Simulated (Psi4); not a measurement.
# MgH2 (SMILES [H][Mg][H]) at CAM-B3LYP/cc-pVTZ

Aim: the vertical ionisation energy of MgH2 at CAM-B3LYP/cc-pVTZ, from 2 runs. 

Program for the calculation: Psi4 1.11.

2 further runs of the same task are left out: 1 that didn't finish, 1 set aside as unsound or not needed.

## 1. The structure to begin with

MgH2 has 3 atoms, charge 0, and is taken as a singlet. As SMILES, `[H][Mg][H]`. The shape comes from GFN2-xTB, which is rough for such elements, and wasn't checked as a minimum.

Bond lengths: Mg1–H2 1.630 Å, Mg1–H3 1.633 Å. Angles: H2–Mg1–H3 179.9°.

## 2. Energy and gradient at CAM-B3LYP/cc-pVTZ

Contents of h2mg.py:

```python
import psi4

psi4.set_memory(1600000000)
psi4.set_num_threads(1)
psi4.core.set_output_file('run.log', False)

mol = psi4.geometry("""
0 1
Mg     0.000850     0.000480     0.000960
H     -0.017730    -0.021700     1.630720
H      0.016880     0.021220    -1.631680
symmetry c1
no_reorient
no_com
""")

options = {'basis': 'cc-pVTZ', 'puream': True, 'e_convergence': 1e-09, 'd_convergence': 1e-08, 'scf_type': 'pk', 'dft_radial_points': 99, 'dft_spherical_points': 590}
psi4.set_options(options)

E, wfn = psi4.gradient('cam-b3lyp', molecule=mol, return_wfn=True)
psi4.oeprop(wfn, 'QUADRUPOLE', 'MULLIKEN_CHARGES', 'WIBERG_LOWDIN_INDICES', title='CAM-B3LYP')
print('gradient / Eh bohr^-1')
print(E.np.round(6))
print(f'energy = {wfn.energy():.10f} Eh')
```

Launch:

```console
$ python h2mg.py
```

run.log, cut to the lines that bear on the results:

```text
[...]
  Running in c1 symmetry.
[...]
  Nuclear repulsion =    7.946907075330553
[...]
  Multiplicity = 1
[...]
  Nalpha       = 7
  Nbeta        = 7
[...]
    Number of basis functions: 62
[...]
   @RKS iter   1:  -201.21358519443476   -4.26139e-01   2.80659e-03 DIIS/ADIIS
[...]
   @RKS iter   7:  -201.24040433297907   -1.52625e-11   4.49935e-09 DIIS
[...]
    Orbital Energies [Eh]
    ---------------------
    Doubly Occupied:
       1A    -46.900833     2A     -3.181558     3A     -1.927621
       4A     -1.927621     5A     -1.919127     6A     -0.373715
       7A     -0.318015
[...]
  @RKS Final Energy:  -201.24040433297907
   => Energetics <=
    Nuclear Repulsion Energy =              7.9469070753305528
    One-Electron Energy =                -296.3629515967115253
    Two-Electron Energy =                 100.1042103090299946
    DFT Exchange-Correlation Energy =     -12.9285701206280859
    Empirical Dispersion Energy =           0.0000000000000000
    VV10 Nonlocal Energy =                  0.0000000000000000
    Total Energy =                       -201.2404043329790397
[...]
  -Total Gradient:
     Atom            X                  Y                   Z
    ------   -----------------  -----------------  -----------------
       1        0.000009376470     0.000000735529     0.000654548454
       2        0.000141455907     0.000180698255    -0.014079364105
       3       -0.000150832972    -0.000181434448     0.013424861413
[...]
 Multipole Moments:
 ------------------------------------------------------------------------------------
     Multipole            Electronic (a.u.)      Nuclear  (a.u.)        Total (a.u.)
 ------------------------------------------------------------------------------------
 L = 1.  Multiply by 2.5417464519 to convert [e a0] to [Debye]
 Dipole X            :         -0.0153213            0.0176689            0.0023476
 Dipole Y            :         -0.0086506            0.0099778            0.0013272
 Dipole Z            :         -0.0175155            0.0199555            0.0024401
 Magnitude           :                                                    0.0036368
 L = 2.  Multiply by 1.3450342976 to convert [e a0^2] to [Debye ang]
 Quadrupole XX       :         -7.7781647            0.0021711           -7.7759937
 Quadrupole XY       :         -0.0038811            0.0026706           -0.0012106
[...]
  Mulliken Charges: (a.u.)
   Center  Symbol    Alpha    Beta     Spin     Total
       1    MG     5.82355  5.82355  0.00000  0.35289
       2     H     0.58804  0.58804  0.00000 -0.17607
       3     H     0.58841  0.58841  0.00000 -0.17682
   Total alpha =  7.00000, Total beta =  7.00000, Total charge =  0.00000
  Wiberg Bond Indices using Orthogonal Lowdin Orbitals:
[...]
```

Standard output:

```text
gradient / Eh bohr^-1
[[ 9.0000e-06  1.0000e-06  6.5500e-04]
 [ 1.4100e-04  1.8100e-04 -1.4079e-02]
 [-1.5100e-04 -1.8100e-04  1.3425e-02]]
energy = -201.2404043330 Eh
```

Run time: 17 s. Hardware: 1 thread of Intel Xeon 6975P-C (Granite Rapids), shared host; peak memory 0.89 GiB.

## 3. The doublet cation, same level

Contents of job.dat:

```
memory 1600 MB

molecule system {
  1 2
  Mg     0.000850     0.000480     0.000960
  H     -0.017730    -0.021700     1.630720
  H      0.016880     0.021220    -1.631680
  units angstrom
  symmetry c1
  no_reorient
  no_com
}

set {
  reference uks
  puream true
  e_convergence 1e-09
  d_convergence 1e-08
  scf_type pk
  dft_radial_points 99
  dft_spherical_points 590
  maxiter 200
}

result, w = gradient("cam-b3lyp/cc-pVTZ", return_wfn=True)
oeprop(w, "QUADRUPOLE", "LOWDIN_CHARGES", "MULLIKEN_CHARGES", title="CAM-B3LYP")
```

Launch:

```console
$ psi4 -i job.dat -o job.out -n 1
```

job.out, cut to the lines that bear on the results:

```text
[...]
  Running in c1 symmetry.
[...]
  Nuclear repulsion =    7.946907075330553
[...]
  Multiplicity = 2
[...]
  Nalpha       = 7
  Nbeta        = 6
[...]
    Number of basis functions: 62
[...]
   @UKS iter   1:  -200.86583070595225   -7.83846e-02   1.43480e-03 DIIS/ADIIS
[...]
   @UKS iter  10:  -200.87765231312963   -1.19172e-10   7.89163e-09 DIIS
[...]
   @S^2 Observed:                7.945942524E-01
[...]
  @UKS Final Energy:  -200.87765231312963
   => Energetics <=
    Nuclear Repulsion Energy =              7.9469070753305528
    One-Electron Energy =                -292.1370035413631854
    Two-Electron Energy =                  96.0823771963291051
    DFT Exchange-Correlation Energy =     -12.7699330434261160
    Empirical Dispersion Energy =           0.0000000000000000
    VV10 Nonlocal Energy =                  0.0000000000000000
    Total Energy =                       -200.8776523131296301
[...]
  -Total Gradient:
     Atom            X                  Y                   Z
    ------   -----------------  -----------------  -----------------
       1       -0.000043763735    -0.000028106843     0.000429818647
       2        0.000295652885     0.000353433063    -0.026003411060
       3       -0.000251889181    -0.000325326023     0.025573562137
[...]
 Multipole Moments:
 ------------------------------------------------------------------------------------
     Multipole            Electronic (a.u.)      Nuclear  (a.u.)        Total (a.u.)
 ------------------------------------------------------------------------------------
 L = 1.  Multiply by 2.5417464519 to convert [e a0] to [Debye]
 Dipole X            :         -0.0151940            0.0176689            0.0024750
 Dipole Y            :         -0.0085271            0.0099778            0.0014507
 Dipole Z            :         -0.0246516            0.0199555           -0.0046961
 Magnitude           :                                                    0.0055030
 L = 2.  Multiply by 1.3450342976 to convert [e a0^2] to [Debye ang]
 Quadrupole XX       :         -5.4386186            0.0021711           -5.4364475
 Quadrupole XY       :         -0.0027032            0.0026706           -0.0000326
[...]
```

It took 20 s on 1 thread of Intel Xeon 6975P-C (Granite Rapids), shared host; peak memory 0.9 GiB.

## 4. Outcome

At CAM-B3LYP/cc-pVTZ:

```
                                          quantity          value
                        singlet MgH2: total energy  -201.24040 Eh
                       singlet MgH2: dipole moment         0.01 D
                         singlet MgH2: HOMO energy       -8.65 eV
                         singlet MgH2: LUMO energy        0.03 eV
                       singlet MgH2: HOMO–LUMO gap        8.68 eV
            singlet MgH2: largest force on an atom     0.724 eV/Å
                      doublet cation: total energy  -200.87765 Eh
doublet cation: HOMO energy (highest over α and β)      -16.10 eV
 doublet cation: LUMO energy (lowest over α and β)      -11.13 eV
                              doublet cation: ⟨S²⟩          0.795
          doublet cation: largest force on an atom     1.337 eV/Å
vertical ionisation energy (to the doublet cation)       9.871 eV
```

Removing an electron at fixed nuclei costs 9.87 eV (228 kcal/mol). The largest force (singlet MgH2) is 0.72 eV/Å: the shape isn't a stationary point for this species at this level. −ε(HOMO) before ionisation, 8.65 eV, is 1.22 eV below this ionisation energy.
